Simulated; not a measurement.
Input (CCSD(T)/aug-cc-pVDZ):

Input:
```yaml
crystal:
  periodic: [false, false, false]
  atoms:
    - {symbol: N, position_ang: [-0.00000000, 0.00000000, 0.00000000]}
    - {symbol: H, position_ang: [0.01428541, 0.96188359, -0.35397200]}
    - {symbol: H, position_ang: [0.83339821, -0.49769460, -0.32934452]}
    - {symbol: H, position_ang: [-0.84032710, -0.47735428, -0.34161902]}
    - {symbol: H, position_ang: [-0.00735652, 0.01316529, 1.02493554]}
basis:
  gaussian:
    orbitals: aug-cc-pVDZ
total_charge: 1
magnetization: {spin_polarized: false}
correlation: {method: ccsd_t, electrons: outside_noble_gas}
output: {forces: true}
```

End of the output:

```
Functional definition: HF
integrals: 0.03 GiB planned
562 factors; integrals over basis functions are off by at most 6.3e-4 eV
mean field: 0.09 GiB planned
mean field evaluation 1: about -1533.9156 eV, gradient 5.1e1 eV
mean field evaluation 2: about -1533.9136 eV, gradient 5.1e1 eV
mean field evaluation 4: about -1538.7212 eV, gradient 1.8e0 eV
mean field evaluation 8: about -1538.7357 eV, gradient 2.5e-4 eV
mean field evaluation 16: about -1538.7355 eV, gradient 2.4e-1 eV
mean field -1538.73574332 eV, -56.5474955744 hartree, gradient 1.8e-6 eV, S^2 0.000000; 0 other end points of the search recorded, 0 dependent functions left out
1 core orbitals not correlated
reference -1538.73574332 eV, -56.5474955744 hartree; 4, 4 occupied and 54, 54 virtual orbitals, 562 factors
densities: 0.14 GiB planned
second order -5.23184546 eV of doubles, -0.00000000 eV of singles
coupled cluster: 0.12 GiB planned
cycle   1  -5.57577428 eV  change   -3.4e-1 eV  update   3.6e-2
cycle   2  -5.70612981 eV  change   -1.3e-1 eV  update   1.1e-2
cycle   3  -5.71783850 eV  change   -1.2e-2 eV  update   2.7e-3
cycle   4  -5.71877408 eV  change   -9.4e-4 eV  update   7.0e-4
cycle   5  -5.71901042 eV  change   -2.4e-4 eV  update   1.5e-4
cycle   6  -5.71904510 eV  change   -3.5e-5 eV  update   3.4e-5
cycle   7  -5.71905383 eV  change   -8.7e-6 eV  update   4.8e-6
perturbative correction -0.11894560 eV, -0.0043711702 hartree
the calculation of the forces begins
Total energy: -1544.57374275 eV, -56.7620380963 hartree
Atom 0 at    -0.000000     0.000000     0.000000 Å, force     0.000000     0.000000    -0.000000 eV/Å
Atom 1 at     0.014285     0.961884    -0.353972 Å, force     0.002654     0.178710    -0.065765 eV/Å
Atom 2 at     0.833398    -0.497695    -0.329345 Å, force     0.154839    -0.092468    -0.061190 eV/Å
Atom 3 at    -0.840327    -0.477354    -0.341619 Å, force    -0.156126    -0.088689    -0.063470 eV/Å
Atom 4 at    -0.007357     0.013165     1.024936 Å, force    -0.001367     0.002446     0.190425 eV/Å
Dipole moment:    -0.000000    -0.000000     0.000000 e Å
```
